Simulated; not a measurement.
# What a trial cell of Mo3Ru relaxes into

The calculation used DFT PBE, scalar-relativistic, plane waves, PAW. Cutoff 420 eV, Γ-centred k mesh, Gaussian smearing, no spin polarisation in the final step.

A relaxed cell is given with its space group left out.

```
Mo Ru
1.0
     4.70082    0.00000    0.00000
     0.00000    4.70082    0.00000
     0.00000    0.00000    4.70082
Mo Ru
3 1
Direct
  0.50000 0.00000 0.00000
  0.00000 0.50000 0.00000
  0.00000 0.00000 0.50000
  0.00000 0.00000 0.00000
```

Formation energies are uncorrected and refer to the elements' standard structures at the same level.

Task: What space group does it have?

Result: Pm-3m (No. 221). Conventional cell: a = 4.701 Å. Around Mo lie 2 Ru at 2.35 Å; Ru is coordinated by 6 Mo at 2.35 Å.

Task: What is its formation energy per atom?

Result: 2.47 eV/atom.

Task: Is it a metal?

Result: Yes, bands cross the Fermi level on the 10×10×10 mesh.

The final run used a 10×10×10 mesh on its 4-atom cell and 0.10 eV smearing. For metals, differences of a few meV/atom aren't resolved. The cell came from a trial start, so Mo3Ru may not exist in this structure.

Timing: 5 timed runs behind this needed 2 to 45 s of wall time each (median 5.1 s), on 1 to 4 threads (processor not recorded). Among them: PBE single point, 2 s on one thread; PBE cell relaxation (2 runs), 16 to 45 s each on one thread. Each time covers all that its run computed. The program was a development build.
